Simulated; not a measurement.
in.yaml

```yaml
crystal:
  periodic: [false, false, false]
  atoms:
    - {symbol: Mo, position_ang: [0.000000, 0.000000, 0.000000]}
    - {symbol: Mo, position_ang: [0.000000, 0.000000, 1.887200]}
basis:
  gaussian: {orbitals: def2-mTZVP, point_charges: [{charge: 1.00, position_ang: [4.067, 0.103, -0.885]}]}
magnetization: {spin_polarized: false}
hamiltonian: {xc: hf, pseudopotentials: {relativity: none}}
scf: {lower_state_search: off}
output: {orbitals: {seedname: orbitals}}
```

```sh
$ dft run in.yaml --threads 1 --pin off --events-out ev --progress --plain --max-ram 2393MiB
```

Output:

```
these checks for a lower state are left out or cut short: stability, starts, cluster_reference, orbital_swaps, neighbouring_geometries, increment
760 factors; integrals over basis functions are off by at most 1.4e-4 eV
mean field evaluation 1: about -3663.4148 eV, gradient 4.1e1 eV
mean field evaluation 2: about -3663.4447 eV, gradient 4.1e1 eV
mean field evaluation 4: about -3665.4716 eV, gradient 2.9e1 eV
mean field evaluation 8: about -3667.0238 eV, gradient 4.8e-1 eV
mean field evaluation 16: about -3667.0282 eV, gradient 1.6e-1 eV
mean field evaluation 32: about -3668.3684 eV, gradient 6.8e-2 eV
mean field -3668.37568973 eV, -134.8103200833 hartree, gradient 2.6e-6 eV, S^2 0.000000; 0 other end points of the search recorded, 0 dependent functions left out
reference -3668.37568973 eV, -134.8103200833 hartree; 14, 14 occupied and 52, 52 virtual orbitals, 760 factors
Total energy: -3668.37568973 eV, -134.8103200833 hartree
Checks for a lower state left out: stability, starts, cluster_reference, orbital_swaps, neighbouring_geometries, increment
```

Ran on 1 thread of Arm Neoverse V1, shared host: 1.1 s wall, 0.1 GiB peak host memory.
